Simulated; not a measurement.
# AlClHLi: molecular dynamics

Aim: follow the molecule's vibrations and see whether its bonds hold. The start is relaxed first. Runs: 150 steps of 0.25 fs at constant energy, with velocities drawn for 300 K; 150 steps of 0.5 fs under a Langevin thermostat at 500 K. SMILES of the start: [Li][AlH][Cl].

Method: RKS B3LYP-D4/def2-SVPD.

**1. Starting point**

Bond lengths: Li1–Al2 2.478 Å, Al2–Cl3 2.046 Å, Al2–H4 1.633 Å. Angles: Li1–Al2–Cl3 134.6°, Li1–Al2–H4 119.7°, Cl3–Al2–H4 105.7°.

Coordinates:

```xyz
4

Li   -2.4089    0.1794    0.1474
Al    0.0583    0.0043   -0.0088
Cl    1.4481   -1.3398    0.6619
H     0.9025    1.1562   -0.8004
```

**2. Preparing the start**

input.yaml

```yaml
crystal:
  periodic: [false, false, false]
  atoms:
    - { symbol: Li, position_ang: [-2.40891, 0.17942, 0.14738] }
    - { symbol: Al, position_ang: [0.0583, 0.00425, -0.00879] }
    - { symbol: Cl, position_ang: [1.44811, -1.33983, 0.66186] }
    - { symbol: H, position_ang: [0.9025, 1.15617, -0.80044] }
basis:
  gaussian: { orbitals: def2-SVPD }
hamiltonian:
  xc: b3lyp
  dispersion: d4
relax:
  f_tol: 0.02
  max_steps: 40
scf:
  lower_state_search: "off"
```

Command:

```console
dft run input.yaml --threads 1 --pin off --max-ram 2048MiB --backend cpu --events-out ev --progress --plain --runs-dir out
```

The log of the run (excerpt; [...] marks lines left out):

```text
Warning: RAYON_NUM_THREADS=1 ignored (pool sized by the plan → 1); use --threads N
[...]
Functional definition: B3LYP
[...]
762 factors; integrals over basis functions are off by at most 3.4e-4 eV
[...]
mean field -19336.79109075 eV, -710.6139656371 hartree, gradient 5.4e-7 eV, S^2 0.000000; 0 other end points of the search recorded, 0 dependent functions left out
[...]
reference -19336.79134966 eV, -710.6139751522 hartree; 17, 17 occupied and 54, 54 virtual orbitals, 762 factors
relax step   1: F+E_penalty+E_count = -19336.89460603 eV  Δ(F+E_penalty+E_count) = +0.000e0 eV  max|allowed force component| = 1.702e0 eV/Å  Δτ_max = 0.0000 Å  (13 SCF iters, accepted)
[...]
relax step   6: F+E_penalty+E_count = -19337.14288146 eV  Δ(F+E_penalty+E_count) = -8.153e-4 eV  max|allowed force component| = 2.400e-2 eV/Å  Δτ_max = 0.0162 Å  (19 SCF iters, accepted)
[...]
relax step   7: F+E_penalty+E_count = -19337.14292198 eV  Δ(F+E_penalty+E_count) = -4.052e-5 eV  max|allowed force component| = 6.790e-3 eV/Å  Δτ_max = 0.0048 Å  (13 SCF iters, accepted)
Total energy: -19337.14318042 eV, -710.6269046939 hartree
Atom 0 at    -2.484821    -0.023261     0.278933 Å, force     0.002506     0.001136    -0.000959 eV/Å
Atom 1 at     0.081581     0.220148    -0.142791 Å, force    -0.006790     0.001701    -0.000313 eV/Å
Atom 2 at     1.281254    -1.414813     0.725316 Å, force     0.003849    -0.003776     0.001890 eV/Å
Atom 3 at     1.121985     1.217936    -0.861448 Å, force     0.000435     0.000939    -0.000618 eV/Å
Dipole moment:    -1.729559     0.191120     0.067865 e Å
Checks for a lower state left out: stability, starts, cluster_reference, orbital_swaps, neighbouring_geometries, increment
```

Wall time 11 s (1 thread of Arm Neoverse V2, shared host); peak memory 0.13 GiB.

Step by step:

```
step  energy from step 1 (eV)  largest force component (eV/Å)
   1                   0.0000                          1.7024
   2                  -0.2075                          0.3291
   3                  -0.2389                          0.1380
   4                  -0.2421                          0.1573
   5                  -0.2475                          0.0581
   6                  -0.2483                          0.0240
   7                  -0.2483                          0.0068
```

Step 1 is the start.

After: Bond lengths: Li1–Al2 2.612 Å, Al2–Cl3 2.206 Å, Al2–H4 1.611 Å. Angles: Li1–Al2–Cl3 113.7°, Li1–Al2–H4 139.8°, Cl3–Al2–H4 106.5°.

**3. Run 1**

150 steps of 0.25 fs at constant energy, with velocities drawn for 300 K, from the relaxed start. H is given a mass of 2.014 u.

input.yaml

```yaml
crystal:
  periodic: [false, false, false]
  atoms:
    - { symbol: Li, position_ang: [-2.484821, -0.023261, 0.278933] }
    - { symbol: Al, position_ang: [0.081581, 0.220148, -0.142791] }
    - { symbol: Cl, position_ang: [1.281254, -1.414813, 0.725316] }
    - { symbol: H, position_ang: [1.121985, 1.217936, -0.861448] }
basis:
  gaussian: { orbitals: def2-SVPD }
hamiltonian:
  xc: b3lyp
  dispersion: d4
md:
  timestep: 0.25
  n_steps: 150
  ensemble: nve
  temperature: 300.0
  initial_velocities: maxwell_boltzmann
  seed: 575907
  masses: [{ species: H, mass: 2.014 }]
scf:
  lower_state_search: "off"
```

Command:

```console
dft run input.yaml --threads 1 --pin off --max-ram 2048MiB --backend cpu --events-out ev --progress --plain --runs-dir out
```

The log of the run (excerpt; [...] marks lines left out):

```text
Warning: RAYON_NUM_THREADS=1 ignored (pool sized by the plan → 1); use --threads N
[...]
[... 1 set-up line as earlier in the session ...]
[...]
760 factors; integrals over basis functions are off by at most 4.0e-4 eV
[...]
mean field -19337.04077547 eV, -710.6231413817 hartree, gradient 2.0e-6 eV, S^2 0.000000; 0 other end points of the search recorded, 0 dependent functions left out
[...]
reference -19337.04103385 eV, -710.6231508767 hartree; 17, 17 occupied and 54, 54 virtual orbitals, 760 factors
md step     0: t =     0.00 fs  T =   300.0 K  F+E_penalty+E_count = -19337.14292469 eV  E_kin = 0.077556 eV  conserved = -19337.06536869 eV  (14 SCF iters)
[...]
md step    19: t =     4.75 fs  T =   168.7 K  F+E_penalty+E_count = -19337.10894451 eV  E_kin = 0.043606 eV  conserved = -19337.06533869 eV  (13 SCF iters)
[...]
md step    38: t =     9.50 fs  T =   201.6 K  F+E_penalty+E_count = -19337.11746792 eV  E_kin = 0.052109 eV  conserved = -19337.06535848 eV  (12 SCF iters)
[...]
md step    57: t =    14.25 fs  T =   172.2 K  F+E_penalty+E_count = -19337.10986871 eV  E_kin = 0.044514 eV  conserved = -19337.06535514 eV  (12 SCF iters)
[...]
md step    74: t =    18.50 fs  T =    66.8 K  F+E_penalty+E_count = -19337.08261824 eV  E_kin = 0.017282 eV  conserved = -19337.06533631 eV  (12 SCF iters)
md step    75: t =    18.75 fs  T =    66.4 K  F+E_penalty+E_count = -19337.08251026 eV  E_kin = 0.017174 eV  conserved = -19337.06533623 eV  (12 SCF iters)
```

**4. The output, continued: dynamics from the start**

Output, continued (excerpt; [...] marks lines left out):

```text
md step    76: t =    19.00 fs  T =    66.9 K  F+E_penalty+E_count = -19337.08262759 eV  E_kin = 0.017291 eV  conserved = -19337.06533629 eV  (12 SCF iters)
[...]
md step    94: t =    23.50 fs  T =   182.0 K  F+E_penalty+E_count = -19337.11241319 eV  E_kin = 0.047057 eV  conserved = -19337.06535636 eV  (13 SCF iters)
[...]
md step   112: t =    28.00 fs  T =   207.4 K  F+E_penalty+E_count = -19337.11897179 eV  E_kin = 0.053612 eV  conserved = -19337.06535957 eV  (12 SCF iters)
[...]
md step   130: t =    32.50 fs  T =   149.6 K  F+E_penalty+E_count = -19337.10401148 eV  E_kin = 0.038674 eV  conserved = -19337.06533729 eV  (13 SCF iters)
[...]
md step   148: t =    37.00 fs  T =   257.3 K  F+E_penalty+E_count = -19337.13189789 eV  E_kin = 0.066530 eV  conserved = -19337.06536787 eV  (12 SCF iters)
[...]
md step   149: t =    37.25 fs  T =   258.0 K  F+E_penalty+E_count = -19337.13207553 eV  E_kin = 0.066708 eV  conserved = -19337.06536793 eV  (12 SCF iters)
[...]
md step   150: t =    37.50 fs  T =   257.7 K  F+E_penalty+E_count = -19337.13198754 eV  E_kin = 0.066620 eV  conserved = -19337.06536773 eV  (12 SCF iters)
Total energy: -19337.13224714 eV, -710.6265029032 hartree
Atom 0 at    -2.555160     0.124633     0.182277 Å, force     0.029142    -0.029889     0.039204 eV/Å
Atom 1 at     0.055746     0.178180    -0.103493 Å, force    -0.149574     0.086348    -0.112412 eV/Å
Atom 2 at     1.320835    -1.410472     0.716903 Å, force     0.042936    -0.048804     0.044041 eV/Å
Atom 3 at     1.013776     1.194150    -0.906780 Å, force     0.077495    -0.007655     0.029168 eV/Å
Dipole moment:    -1.739722     0.280209     0.014729 e Å
Checks for a lower state left out: stability, starts, cluster_reference, orbital_swaps, neighbouring_geometries, increment
```

It took 2.9 min on 1 thread of Arm Neoverse V2, shared host; peak memory 0.11 GiB.

**5. What the atoms did**

The trajectory, every 11 steps (energies from step 0):

```
time (fs)  T (K)  potential energy change (meV/atom)  total energy change (meV/atom)
      0.0    300                                 0.0                            0.00
      2.8    241                                 3.8                            0.00
      5.5    152                                 9.6                            0.01
      8.2    171                                 8.4                            0.01
     11.0    225                                 4.9                            0.00
     13.8    188                                 7.3                            0.00
     16.5     99                                13.0                            0.01
     19.2     68                                15.0                            0.01
     22.0    131                                10.9                            0.01
     24.8    216                                 5.4                            0.00
     27.5    218                                 5.3                            0.00
     30.2    152                                 9.6                            0.01
     33.0    160                                 9.1                            0.01
     35.8    239                                 3.9                            0.00
     37.5    258                                 2.7                            0.00
```

time (fs), T (K) and a bar:
```
      0.0        300 ##############################
      1.8        274 ###########################
      3.2        221 ####################
      5.0        162 ############
      6.5        145 ##########
      8.2        171 #############
      9.8        207 ##################
     11.5        226 ####################
     13.0        208 ##################
     14.8        155 ###########
     16.2        106 #####
     18.0         70 
     19.5         70 
     21.2        107 #####
     22.8        157 ###########
     24.5        210 ##################
     26.0        231 #####################
     27.8        213 ###################
     29.2        175 ##############
     31.0        142 #########
     32.5        150 ##########
     34.2        196 ################
     35.8        239 ######################
     37.5        258 ########################
```

**6. Snapshots as a file**

Positions (Å) and forces (eV/Å):

```xyz
4
time_fs=4.8 T=169 dE=0.0340
Li   -2.472   -0.002    0.262   -0.097   -0.013    0.024
Al    0.070    0.221   -0.139   -0.399   -0.610    0.406
Cl    1.289   -1.415    0.724   -0.077    0.025   -0.002
H     1.093    1.144   -0.831    0.573    0.599   -0.428
4
time_fs=9.5 T=202 dE=0.0255
Li   -2.462    0.018    0.245   -0.200   -0.022    0.046
Al    0.056    0.217   -0.133    0.050   -0.432    0.232
Cl    1.297   -1.415    0.723   -0.145    0.044    0.000
H     1.117    1.127   -0.840    0.296    0.410   -0.277
4
time_fs=14.0 T=180 dE=0.0310
Li   -2.458    0.037    0.230   -0.280   -0.025    0.059
Al    0.043    0.210   -0.125    0.834    0.075   -0.202
Cl    1.303   -1.415    0.722   -0.190    0.060    0.000
H     1.167    1.150   -0.875   -0.364   -0.110    0.143
4
time_fs=18.8 T=66 dE=0.0604
Li   -2.463    0.057    0.217   -0.310   -0.025    0.065
Al    0.035    0.203   -0.118    1.143    0.287   -0.395
Cl    1.309   -1.415    0.721   -0.204    0.065    0.003
H     1.184    1.165   -0.899   -0.629   -0.327    0.327
4
time_fs=23.5 T=182 dE=0.0305
Li   -2.477    0.075    0.205   -0.268   -0.026    0.064
Al    0.037    0.199   -0.114    0.797    0.110   -0.246
Cl    1.313   -1.414    0.720   -0.175    0.049    0.011
H     1.138    1.149   -0.891   -0.353   -0.133    0.171
4
time_fs=28.0 T=207 dE=0.0240
Li   -2.498    0.092    0.196   -0.182   -0.028    0.059
Al    0.044    0.195   -0.112    0.008   -0.366    0.166
Cl    1.316   -1.413    0.719   -0.118    0.023    0.022
H     1.062    1.122   -0.868    0.292    0.371   -0.247
4
time_fs=32.8 T=154 dE=0.0377
Li   -2.525    0.109    0.189   -0.075   -0.030    0.051
Al    0.051    0.189   -0.109   -0.465   -0.533    0.338
Cl    1.319   -1.412    0.718   -0.040   -0.009    0.031
H     1.011    1.131   -0.868    0.580    0.572   -0.420
4
time_fs=37.5 T=258 dE=0.0109
Li   -2.555    0.125    0.182    0.029   -0.030    0.039
Al    0.056    0.178   -0.103   -0.150    0.086   -0.112
Cl    1.321   -1.411    0.717    0.043   -0.049    0.044
H     1.014    1.194   -0.907    0.077   -0.008    0.029
```

On run 1: The temperature starts at 300 K and averages 176 K in the second half, where it ranges from 66 to 258 K. About half is expected from a start at a minimum: kinetic energy passes into potential energy until both shares match. The total energy strays from its start by at most 0.01 meV/atom, under 0.1 % of the mean kinetic energy, which is good for a step of 0.25 fs. The bonding pattern survives the run.

(Part 1 of 2 ends here.)
